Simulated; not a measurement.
`CC(O)(O)Cl` + H–F → `OC(O)(F)Cl` + CH₄  (substitution at a C–C bond)

Computed with an electronic-structure code on PBE0-D4/def2-TZVP structures; ΔE is electronic, products minus reactants. CBS: MP2 limit from def2 TZ/QZ plus the TZ coupled-cluster correction, frozen cores. This one scheme is used for every species. DFT in def2-TZVPP. B3LYP here is the variant with VWN-RPA as its local correlation; programs differ in this. One conformer a species, not always the lowest.

```
             level  ΔE (kJ/mol)  difference from CCSD(T)/CBS
          B3LYP-D4          3.9                        -17.6
        r2SCANh-D4         -0.2                        -21.7
           ωB97M-V          4.1                        -17.4
               PBE         -0.7                        -22.2
            r2SCAN         -3.1                        -24.6
           r2SCAN0          0.9                        -20.6
           LC-ωPBE          2.2                        -19.3
RPA@PBE/def2-TZVPP         13.1                         -8.4
      MP2/def2-SVP         -2.0                        -23.5
    CCSD/CBS(def2)         20.0                         -1.5
       CCSD(T)/CBS         21.5                            0
```

(1) What do rigid-rotor, harmonic-oscillator terms from PBE0-D4/def2-TZVP frequencies (298.15 K, 1 bar) make of the CCSD(T)/CBS value? (Best estimate.)

Largest T1 diagnostic among the species: 0.011.

Results:

(1) Computed: ΔZPE = -1.3 kJ/mol, ΔH = +19.5 kJ/mol, ΔS = 1 J/(mol·K), ΔG = +19.1 kJ/mol.

Leaving LDA and LC-ωPBE aside and taking each functional with its dispersion term where it has one, the values, not all of them listed here, spread over 16.4 kJ/mol, from B97M-V to PBE-QIDH. From BLYP to BHLYP (50 % exact exchange), in def2-TZVPP and without D4, ΔE moves by +5.0 kJ/mol.

CCSD(T)/CBS has its own doubt, a few kJ/mol and more with outer-core shells, so smaller differences from it don't rank the levels.

Wall-clock times of runs on species here (2 to 10 atoms): PBE0-D4/def2-TZVPP single point (4 runs), 0.15 to 3.4 s each; CCSD(T)/def2-SVP single point (4 runs), 0.15 to 4.1 s each; LC-wPBE/def2-TZVPP single point (2 runs), 2 to 2.8 s each; B97M-V/def2-TZVPP single point (4 runs), 0.45 to 9 s each; PBE0-D4/def2-TZVP relaxation (4 runs), 0.76 to 31 s each; CCSD(T)/def2-TZVPP single point (4 runs), 0.25 s to 2.1 min each. They ran on 2 to 4 threads of Arm Neoverse V1 or Arm Neoverse V2 (where recorded). Some hosts were shared, and the program was a development build.
